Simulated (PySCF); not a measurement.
# BCl2 (SMILES Cl[B]Cl): RPA@PBE/STO-6G

Aim: the energy change on altering one bond length of BCl2 at RPA@PBE/STO-6G, from 2 runs. Input form: a Python script.

The calculation is run with PySCF 2.14.0.

## 1. The system as given

BCl2 has 3 atoms, charge 0, and is taken as a doublet. SMILES: `Cl[B]Cl`. Geometry: relaxed at PBE0-D4/def2-TZVP.

Bond lengths: Cl1–B2 1.720 Å, B2–Cl3 1.720 Å. Angles: Cl1–B2–Cl3 125.4°.

## 2. The energy at RPA@PBE/STO-6G

Contents of input.py:

```python
# Cl[B]Cl
from pyscf import gto, dft
from pyscf.gw.urpa import URPA

mol = gto.M(
    atom='''
Cl   0.371500  -1.525600   0.030000
B   -0.463900  -0.050300  -0.256900
Cl   0.081500   1.511100   0.213700
''',
    basis='sto-6g',
    max_memory=1860,
    spin=1,
    verbose=3,
)

mf = dft.UKS(mol)
mf.xc = 'pbe'
mf.grids.level = 5
mf.conv_tol = 1e-10
mf.kernel()
if not mf.converged:
    mf = mf.newton().run(mf.mo_coeff, mf.mo_occ)

rpa = URPA(mf, frozen=11)
rpa.kernel()
e_exx = mf.to_hf().energy_tot(mf.make_rdm1())
energy = e_exx + rpa.e_corr
print('E(%s) = %.9f' % ('PBE', energy))
```

Command:

```sh
$ OMP_NUM_THREADS=1 python input.py
```

Output:

```text
converged SCF energy = -941.566288252076  <S^2> = 0.75382364  2S+1 = 2.00382

WARN: Even tempered Gaussians are generated as DF auxbasis for  B Cl

E(URPA) = -940.679955437823  E_corr = -0.102941064493868  E_hf = -940.577014373329
E(PBE) = -940.681512937
```

Wall time 5.7 s (1 thread of AMD EPYC 7R43 (Zen 3), shared host); peak memory 0.22 GiB.

## 3. The distorted shape

Contents of job.py:

```python
from pyscf import gto, dft
from pyscf.gw.urpa import URPA

mol = gto.Mole()
mol.atom = '''
Cl   0.098814  -2.306260  -0.205288
B   -0.736586  -0.830960  -0.492188
Cl   0.081500   1.511100   0.213700
'''
mol.charge = 0
mol.spin = 1
mol.verbose = 3
mol.max_memory = 1860
mol.basis = 'sto-6g'
mol.build()

myscf = dft.UKS(mol, xc='pbe')
myscf.grids.level = 5
myscf.conv_tol = 1e-10
myscf.kernel()
if not myscf.converged:
    myscf = myscf.newton().run(myscf.mo_coeff, myscf.mo_occ)

rpa = URPA(myscf, frozen=11)
rpa.kernel()
e_exx = myscf.to_hf().energy_tot(myscf.make_rdm1())
etot = e_exx + rpa.e_corr
print(f'total energy: {etot:.8f} hartree')
```

Command:

```sh
$ OMP_NUM_THREADS=1 python job.py
```

Output:

```text
converged SCF energy = -941.467533484396  <S^2> = 0.7635966  2S+1 = 2.0135507

WARN: Even tempered Gaussians are generated as DF auxbasis for  B Cl

E(URPA) = -940.590471295138  E_corr = -0.14655773915913  E_hf = -940.443913555979
total energy: -940.59136224 hartree
```

Run time: 9.6 s. Hardware: 1 thread of AMD EPYC 7R43 (Zen 3), shared host; peak memory 0.22 GiB.

## 4. Summary of results

Level: RPA@PBE/STO-6G, 11 core orbitals frozen.

| quantity | value |
| --- | --- |
| first shape: total energy | -940.68151 Eh |
| first shape: dipole moment (PBE Kohn–Sham density) | 0.40 D |
| first shape: HOMO energy (PBE Kohn–Sham orbitals) (highest over α and β) | -3.05 eV |
| first shape: LUMO energy (PBE Kohn–Sham orbitals) (lowest over α and β) | -0.81 eV |
| first shape: RPA correlation energy (valence) | -102.9 mEh |
| first shape: ⟨S²⟩ | 0.754 |
| distorted shape: total energy | -940.59136 Eh |
| distorted shape: dipole moment (PBE Kohn–Sham density) | 3.36 D |
| distorted shape: HOMO energy (PBE Kohn–Sham orbitals) (highest over α and β) | -4.21 eV |
| distorted shape: LUMO energy (PBE Kohn–Sham orbitals) (lowest over α and β) | -2.98 eV |
| distorted shape: RPA correlation energy (valence) | -146.6 mEh |
| distorted shape: ⟨S²⟩ | 0.764 |
| energy change with the B2–Cl3 bond stretched from 1.720 to 2.579 Å | 2.453 eV |

In words: With the B2–Cl3 bond stretched from 1.720 to 2.579 Å the energy rises by 2.45 eV (57 kcal/mol). The first shape isn't relaxed at this level, so the change isn't measured from a minimum. Mulliken charges (first shape) of the mean-field density run from -0.11 on Cl1 to +0.22 on B2. Mulliken charges (distorted shape) of the mean-field density run from -0.26 on Cl3 to +0.30 on B2.
